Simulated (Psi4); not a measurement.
**C2H6O2 (ethylene glycol) at wB97M-V/6-31G(d) (spherical functions)**

What is the energy change on altering one bond length of C2H6O2 (ethylene glycol) at wB97M-V/6-31G* (spherical functions)? 

Program for the calculation: Psi4 1.11.

## 1. Starting point

C2H6O2 has 10 atoms, charge 0, and is taken as a singlet. SMILES: `OCCO`. The shape is that of a PBE0-D4/def2-TZVP optimisation. This is a higher conformer, about 11 kJ/mol above the lowest found by a separate search.

Bond lengths: O1–C2 1.411 Å, C2–C3 1.514 Å, C3–O4 1.410 Å, O1–H5 0.959 Å, C2–H6 1.098 Å, C2–H7 1.101 Å, C3–H8 1.098 Å, C3–H9 1.092 Å, O4–H10 0.960 Å. Some angles: O1–C2–C3 107.6°, C2–C3–O4 111.8°, O1–C2–H6 112.0°, O1–C2–H7 111.2°, C3–C2–H6 109.0°, C3–C2–H7 109.3°, C2–O1–H5 108.9°, C2–C3–H8 109.3°, C2–C3–H9 109.4°, O4–C3–H8 112.0°.

## 2. A single-point energy at wB97M-V/6-31G(d) (spherical functions)

c2h6o2.xyz reads:

```xyz
10
C2H6O2
O     -1.732000     0.054800    -0.233100
C     -0.380800     0.456800    -0.281400
C      0.425300    -0.548600     0.513500
O      1.797400    -0.224600     0.528400
H     -2.268700     0.718300    -0.670600
H     -0.233000     1.454800     0.151200
H     -0.009800     0.482600    -1.318200
H      0.244000    -1.555600     0.116200
H      0.091100    -0.540900     1.552900
H      2.149700    -0.348800    -0.356200
```

c2h6o2.py reads:

```python
import psi4

psi4.set_memory(1600000000)
psi4.set_num_threads(1)
psi4.set_output_file('output.dat', False)

with open('c2h6o2.xyz') as f:
    atoms = ''.join(f.readlines()[2:])
mol = psi4.geometry('0 1\n' + atoms + 'symmetry c1')

options = {'basis': '6-31G*', 'reference': 'rks', 'puream': True, 'e_convergence': 1e-09, 'd_convergence': 1e-08, 'scf_type': 'pk', 'dft_radial_points': 99, 'dft_spherical_points': 590}
psi4.set_options(options)

e_tot = psi4.energy("wb97m-v", molecule=mol)
print(f'total energy {e_tot:.8f} hartree = {e_tot * 27.211386:.5f} eV')
```

Run with:

```
$ python c2h6o2.py
```

output.dat, shortened:

```text
[...]
  Running in c1 symmetry.
[...]
  Nuclear repulsion =  130.713669437011305
[...]
  Multiplicity = 1
[...]
  Nalpha       = 17
  Nbeta        = 17
[...]
    Number of basis functions: 68
[...]
   @RKS iter   1:  -229.97227965819363   -5.06980e-01   8.97569e-03 ADIIS/DIIS
[...]
   @RKS iter  12:  -230.13599434960554   -9.66338e-13   4.33420e-09 DIIS
[...]
    Orbital Energies [Eh]
    ---------------------
    Doubly Occupied:
       1A    -19.343434     2A    -19.341329     3A    -10.391190
       4A    -10.386787     5A     -1.152915     6A     -1.141390
       7A     -0.853558     8A     -0.730583     9A     -0.635380
      10A     -0.603248    11A     -0.561398    12A     -0.531789
      13A     -0.497296    14A     -0.447308    15A     -0.422375
      16A     -0.371564    17A     -0.368730
[...]
  @RKS Final Energy:  -230.13599434960554
   => Energetics <=
    Nuclear Repulsion Energy =            130.7136694370113048
    One-Electron Energy =                -572.7749787506209032
    Two-Electron Energy =                 233.2501827316458787
    DFT Exchange-Correlation Energy =     -21.4603926103835647
    Empirical Dispersion Energy =           0.0000000000000000
    VV10 Nonlocal Energy =                  0.1355248427417841
    Total Energy =                       -230.1359943496055394
[...]
 Multipole Moments:
 ------------------------------------------------------------------------------------
     Multipole            Electronic (a.u.)      Nuclear  (a.u.)        Total (a.u.)
 ------------------------------------------------------------------------------------
 L = 1.  Multiply by 2.5417464519 to convert [e a0] to [Debye]
 Dipole X            :          0.0066403           -0.1657802           -0.1591399
 Dipole Y            :         -0.1629145            0.5238926            0.3609782
 Dipole Z            :          0.3160326           -1.1243947           -0.8083622
 Magnitude           :                                                    0.8994888
[...]
```

Standard output:

```text
total energy -230.13599435 hartree = -6262.31937 eV
```

Wall time 2.8 min (1 thread of Intel Xeon Platinum 8488C (Sapphire Rapids), shared host); peak memory 1.1 GiB.

## 3. The distorted shape, same level

input.dat reads:

```
memory 1600 MB

molecule molecule1 {
  0 1
  O     -1.843291     0.047061     0.077916
  C     -0.492091     0.449061     0.029616
  C      0.314009    -0.556339     0.824516
  O      1.686109    -0.232339     0.839416
  H     -2.379991     0.710561    -0.359584
  H     -0.344291     1.447061     0.462216
  H     -0.009800     0.482600    -1.318200
  H      0.132709    -1.563339     0.427216
  H     -0.020191    -0.548639     1.863916
  H      2.038409    -0.356539    -0.045184
  symmetry c1
  no_reorient
  no_com
}

set puream true
set e_convergence 1e-09
set d_convergence 1e-08
set scf_type pk
set dft_radial_points 99
set dft_spherical_points 590

e, wfn = energy('wb97m-v/6-31G*', return_wfn=True)
```

Run with:

```
$ psi4 -n 1 input.dat output.dat
```

output.dat, shortened:

```text
[...]
  Running in c1 symmetry.
[...]
  Nuclear repulsion =  129.480753384762949
[...]
  Multiplicity = 1
[...]
  Nalpha       = 17
  Nbeta        = 17
[...]
    Number of basis functions: 68
[...]
   @RKS iter   1:  -229.93200700582170   -6.19833e-01   9.05245e-03 DIIS/ADIIS
[...]
   @RKS iter  12:  -230.10199941641966   -4.34852e-12   5.73508e-09 DIIS
[...]
    Orbital Energies [Eh]
    ---------------------
    Doubly Occupied:
       1A    -19.355782     2A    -19.341922     3A    -10.424481
       4A    -10.392068     5A     -1.159563     6A     -1.144426
       7A     -0.852804     8A     -0.723147     9A     -0.638081
      10A     -0.599328    11A     -0.552841    12A     -0.536432
      13A     -0.489765    14A     -0.449820    15A     -0.423519
      16A     -0.371647    17A     -0.364373
[...]
  @RKS Final Energy:  -230.10199941641966
   => Energetics <=
    Nuclear Repulsion Energy =            129.4807533847629486
    One-Electron Energy =                -570.2069303674982166
    Two-Electron Energy =                 231.8720328394980470
    DFT Exchange-Correlation Energy =     -21.3832098849667105
    Empirical Dispersion Energy =           0.0000000000000000
    VV10 Nonlocal Energy =                  0.1353546117842813
    Total Energy =                       -230.1019994164196589
[...]
 Multipole Moments:
 ------------------------------------------------------------------------------------
     Multipole            Electronic (a.u.)      Nuclear  (a.u.)        Total (a.u.)
 ------------------------------------------------------------------------------------
 L = 1.  Multiply by 2.5417464519 to convert [e a0] to [Debye]
 Dipole X            :          5.2336908           -5.4974079           -0.2637171
 Dipole Y            :          4.0300349           -3.6928782            0.3371567
 Dipole Z            :        -26.1047897           25.4996393           -0.6051504
 Magnitude           :                                                    0.7412344
[...]
```

Run time: 2.8 min. Hardware: 1 thread of Intel Xeon Platinum 8488C (Sapphire Rapids), shared host; peak memory 1.1 GiB.

## 4. Outcome

At wB97M-V/6-31G* (spherical functions):

| quantity | value |
| --- | --- |
| first shape: total energy | -230.13599 Eh |
| first shape: dipole moment | 2.29 D |
| first shape: HOMO energy | -10.03 eV |
| first shape: LUMO energy | 4.14 eV |
| first shape: HOMO–LUMO gap | 14.17 eV |
| distorted shape: total energy | -230.10200 Eh |
| distorted shape: dipole moment | 1.88 D |
| distorted shape: HOMO energy | -9.92 eV |
| distorted shape: LUMO energy | 3.66 eV |
| distorted shape: HOMO–LUMO gap | 13.57 eV |
| energy change with the C2–H7 bond stretched from 1.101 to 1.432 Å | 0.925 eV |

With the C2–H7 bond stretched from 1.101 to 1.432 Å the energy rises by 0.93 eV (89.3 kJ/mol). The first shape isn't relaxed at this level, so the change isn't measured from a minimum.
